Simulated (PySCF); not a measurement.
**One shape, several levels: triplet C3H6O**

We compute a comparison of 6 runs (U-r2SCAN/cc-pVDZ, U-revPBE/cc-pVDZ, UBLYP/cc-pVDZ, UM06-L/cc-pVDZ, USVWN5/cc-pVDZ, UTPSS/cc-pVDZ) of triplet C3H6O. Input form: a Python script.

The calculation is run with PySCF 2.14.0.

**1. The molecule**

The species is C3H6O (10 atoms), meant as a triplet with charge 0. SMILES of the parent species: `CCC=O`. The coordinates come from a PBE0-D4/def2-TZVP relaxation. That shape belongs to the parent species and isn't relaxed for this state.

Bond lengths: C1–C2 1.524 Å, C2–C3 1.499 Å, C3–O4 1.200 Å, C1–H5 1.091 Å, C1–H6 1.093 Å, C1–H7 1.092 Å, C2–H8 1.091 Å, C2–H9 1.098 Å, C3–H10 1.115 Å. Some angles: C1–C2–C3 111.5°, C2–C3–O4 125.2°, C1–C2–H8 112.1°, C1–C2–H9 109.4°, C3–C2–H8 108.7°, C3–C2–H9 106.9°, C2–C1–H5 110.8°, C2–C1–H6 111.3°, C2–C1–H7 111.1°, C2–C3–H10 114.5°.

**2. A single-point energy at U-r2SCAN/cc-pVDZ (run 1)**

run.py

```python
from pyscf import gto, dft

mol = gto.Mole()
mol.atom = '''
C     -0.707700     0.551310     0.734520
C      0.009990    -0.611320     0.059310
C      0.904630    -0.138160    -1.046290
O      0.876860    -0.536860    -2.177460
H     -1.291210     0.203260     1.587990
H      0.002580     1.297550     1.100060
H     -1.389300     1.048470     0.041120
H     -0.687970    -1.346680    -0.344940
H      0.650120    -1.119310     0.792320
H      1.632020     0.651720    -0.746620
'''
mol.spin = 2
mol.basis = 'cc-pvdz'
mol.charge = 0
mol.verbose = 4
mol.max_memory = 1860
mol.build()

mf = dft.UKS(mol)
mf.xc = 'r2scan'
mf.grids.level = 5
mf.conv_tol = 1e-10
mf.kernel()
if not mf.converged:
    mf = mf.newton().run(mf.mo_coeff, mf.mo_occ)

etot = mf.e_tot
print('E(%s) = %.9f' % ('R2SCAN', etot))
```

On the command line:

```sh
$ OMP_NUM_THREADS=1 python run.py
```

Output:

```text
PySCF version 2.14.0

[... 62 lines left out ...]
[... the frontier-level lines of each cycle are left out ...]
[... 5 lines left out ...]
[... 5 lines left out ...]
[... 5 lines left out ...]
[... 5 lines left out ...]
[... 5 lines left out ...]
[... 5 lines left out ...]
[... 5 lines left out ...]
[... 5 lines left out ...]
[... 5 lines left out ...]

cycle= 10 E= -192.908724566584  delta_E= -9.1e-09  |g|= 3.21e-05  |ddm|= 0.000186


cycle= 11 E= -192.908724567192  delta_E= -6.08e-10  |g|= 2.27e-05  |ddm|= 5.91e-05


cycle= 12 E= -192.908724567484  delta_E= -2.91e-10  |g|= 5.29e-06  |ddm|= 2.69e-05


cycle= 13 E= -192.9087245675  delta_E= -1.65e-11  |g|= 2.01e-06  |ddm|= 7.26e-06


Extra cycle  E= -192.9087245675  delta_E= 6.82e-13  |g|= 2.5e-06  |ddm|= 4.06e-06
converged SCF energy = -192.9087245675  <S^2> = 2.0072301  2S+1 = 3.0048162
E(R2SCAN) = -192.908724567
```

It took 84 s on 1 thread of Arm Neoverse V2, shared host; peak memory 0.51 GiB.

**3. The energy at U-revPBE/cc-pVDZ (run 2)**

job.py

```python
from pyscf import gto, dft

molecule = gto.M(
    atom='''
C       -0.707700       0.551310       0.734520
C        0.009990      -0.611320       0.059310
C        0.904630      -0.138160      -1.046290
O        0.876860      -0.536860      -2.177460
H       -1.291210       0.203260       1.587990
H        0.002580       1.297550       1.100060
H       -1.389300       1.048470       0.041120
H       -0.687970      -1.346680      -0.344940
H        0.650120      -1.119310       0.792320
H        1.632020       0.651720      -0.746620
''',
    spin=2,
    verbose=4,
    basis='cc-pvdz',
    max_memory=1860,
)

mf = dft.UKS(molecule)
mf.xc = 'revpbe'
mf.grids.level = 5
mf.conv_tol = 1e-10
mf.kernel()
if not mf.converged:
    mf = mf.newton().run(mf.mo_coeff, mf.mo_occ)

energy = mf.e_tot
print(f'total energy: {energy:.8f} hartree')
```

On the command line:

```sh
$ OMP_NUM_THREADS=1 python job.py
```

Output:

```text
PySCF version 2.14.0

[... 61 lines left out ...]
[... the frontier-level lines of each cycle are left out ...]
[... 5 lines left out ...]
[... 5 lines left out ...]
[... 5 lines left out ...]
[... 5 lines left out ...]
[... 5 lines left out ...]
[... 5 lines left out ...]
[... 5 lines left out ...]
[... 5 lines left out ...]
[... 5 lines left out ...]

cycle= 10 E= -192.95811295817  delta_E= -3.28e-09  |g|= 4.32e-05  |ddm|= 0.000171


cycle= 11 E= -192.958112958999  delta_E= -8.29e-10  |g|= 2.13e-05  |ddm|= 8.65e-05


cycle= 12 E= -192.958112959248  delta_E= -2.49e-10  |g|= 2.35e-06  |ddm|= 3.46e-05


cycle= 13 E= -192.958112959253  delta_E= -4.6e-12  |g|= 9.29e-07  |ddm|= 4.04e-06


Extra cycle  E= -192.958112959252  delta_E= 8.53e-13  |g|= 1.81e-06  |ddm|= 3.12e-06
converged SCF energy = -192.958112959252  <S^2> = 2.0029726  2S+1 = 3.0019811
total energy: -192.95811296 hartree
```

It took 35 s on 1 thread of Arm Neoverse V2, shared host; peak memory 0.45 GiB.

Runs 3 to 5 aren't shown in full; the table further down has their settings and results.

**4. A single-point energy at UTPSS/cc-pVDZ (run 6)**

calc.py

```python
from pyscf import gto, dft

molecule = gto.Mole()
molecule.atom = '''
C       -0.707700       0.551310       0.734520
C        0.009990      -0.611320       0.059310
C        0.904630      -0.138160      -1.046290
O        0.876860      -0.536860      -2.177460
H       -1.291210       0.203260       1.587990
H        0.002580       1.297550       1.100060
H       -1.389300       1.048470       0.041120
H       -0.687970      -1.346680      -0.344940
H        0.650120      -1.119310       0.792320
H        1.632020       0.651720      -0.746620
'''
molecule.spin = 2
molecule.max_memory = 1860
molecule.basis = 'cc-pvdz'
molecule.verbose = 3
molecule.build()

myscf = dft.UKS(molecule)
myscf.xc = 'tpss'
myscf.grids.level = 5
myscf.conv_tol = 1e-10
myscf.kernel()
if not myscf.converged:
    myscf = myscf.newton().run(myscf.mo_coeff, myscf.mo_occ)

energy = myscf.e_tot
print('Final energy', energy)
```

On the command line:

```sh
$ OMP_NUM_THREADS=1 python calc.py
```

Output:

```text
WARN: HOMO -0.121865757953516 >= LUMO -0.322683925731007

WARN: HOMO 0.029047760505255 >= LUMO -0.0529972549624613

WARN: HOMO -0.0605834802828698 >= LUMO -0.189166142160807

WARN: HOMO -0.0764494709760482 >= LUMO -0.191646250879807

WARN: HOMO -0.0752827880796585 >= LUMO -0.188651105817146

WARN: HOMO -0.0742473374461574 >= LUMO -0.188077786860119

WARN: HOMO -0.0754399473403931 >= LUMO -0.18861439330069

WARN: HOMO -0.0752935088167876 >= LUMO -0.188473096788264

WARN: HOMO -0.0752940649549374 >= LUMO -0.188450992748738

WARN: HOMO -0.0753020424856503 >= LUMO -0.188456553611456

WARN: HOMO -0.0752965710471045 >= LUMO -0.188452347255172

WARN: HOMO -0.0753012343610262 >= LUMO -0.188456840132399

WARN: HOMO -0.075300289696826 >= LUMO -0.188456006200866

WARN: HOMO -0.0753003065971605 >= LUMO -0.188455924373018

converged SCF energy = -193.04883193017  <S^2> = 2.0040654  2S+1 = 3.002709
Final energy -193.04883193017048
```

Run time: 86 s. Hardware: 1 thread of Arm Neoverse V2, shared host; peak memory 0.51 GiB.

**5. All runs side by side**

| run | level | energy (Eh) | dipole moment (D) | HOMO energy (eV) | ⟨S²⟩ | wall time |
| --- | --- | --- | --- | --- | --- | --- |
| 1 | U-r2SCAN/cc-pVDZ | -192.908725 | 1.66 | -2.36 | 2.007 | 84 s |
| 2 | U-revPBE/cc-pVDZ | -192.958113 | 1.58 | -1.89 | 2.003 | 35 s |
| 3 | UBLYP/cc-pVDZ | -192.927950 | 1.57 | -1.78 | 2.003 | 33 s |
| 4 | UM06-L/cc-pVDZ | -192.990834 | 1.71 | -2.13 | 2.006 | 78 s |
| 5 | USVWN5/cc-pVDZ | -191.348870 | 1.76 | -1.95 | 2.002 | 24 s |
| 6 | UTPSS/cc-pVDZ | -193.048832 | 1.60 | -2.05 | 2.004 | 86 s |

**6. Summary of results**

| quantity | value |
| --- | --- |
| run 6: total energy | -193.04883 Eh |
| run 6: dipole moment | 1.60 D |
| run 6: HOMO energy (highest over α and β) | -2.05 eV |
| run 6: ⟨S²⟩ | 2.004 |

**Reading.** The dipole moment (its size) runs from 1.57 D (UBLYP/cc-pVDZ) to 1.76 D (USVWN5/cc-pVDZ). Totals of different functionals can't be ranked against each other. All runs together took 5.7 min, the longest 86 s.
